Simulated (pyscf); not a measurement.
H₃C–N(CH₃)–Al(CH₃)–CH₃ (SMILES C[N](C)[Al]([CH3])[CH3]) + NH₃ (SMILES N) → H₃C–N(CH₃)–Al(CH₃)–NH₂ (SMILES C[N](C)[Al]([CH3])[NH2]) + CH₄ (SMILES C), a four-centre exchange (singlet surface; Al–C, H–N broken, Al–N, C–H formed). PySCF, gas phase, ωB97X-D3(BJ)/def2-SVP geometries. Energies in kJ/mol from the separated reactants.

Small-basis levels: PySCF, no dispersion term, spherical d functions. AM1 to PM7: differences of heats of formation from MOPAC, which are fitted to 298 K values and so differ in kind from electronic energies by zero-point and thermal terms. Cost: rough CPU time at the saddle relative to B3LYP/6-31G*, from one job on a shared machine.

| level | barrier | reaction energy | cost |
|---|---|---|---|
| HF/6-31G* | ___ | -105.0 | 0.1 |
| MP2/6-31G* | 54.1 | -104.1 | 0.1 |
| BP86/6-31G* | 33.0 | -94.4 | 2 |
| PBE/6-31G* | 24.3 | -92.9 | 2 |
| M06-2X/6-31G* | ___ | -100.5 | 3 |
| B3LYP/def2-SVP | 37.8 | -99.8 | 1 |
| PM3 | 65.9 | -119.8 | – |
| ωB97M-D3(BJ)/def2-TZVP | ___ | -91.6 | – |

### Question
What belongs in the gaps?

### Answer

- HF/6-31G*, barrier: 111.8
- M06-2X/6-31G*, barrier: 30.0
- ωB97M-D3(BJ)/def2-TZVP, barrier: 43.6

Against the last row the barrier runs from -19.4 (PBE/6-31G*) to +68.2 kJ/mol (HF/6-31G*). ωB97M-D3(BJ)/def2-TZVP has limits of its own. On the reactant side the descent ends in an adduct with a Al–N contact (not fully relaxed), 96.1 kJ/mol under the separated species and 134.6 kJ/mol under the saddle at ωB97X-D3(BJ)/def2-TZVP. What is counted as formed (Al–N) is already present as a longer contact in the reactant adduct; forming that adduct is a step of its own. At the saddle there is also a short Al–H contact that neither side keeps. H₃C–N(CH₃)–Al(CH₃)–CH₃ lies 50.6 kJ/mol over its isomer H₃C–CH₂–CH₂–Al(CH₃)–NH₂ (electronic energy, ωB97M-D3(BJ)/def2-TZVP). One saddle was located; it need not be the lowest between these sides.
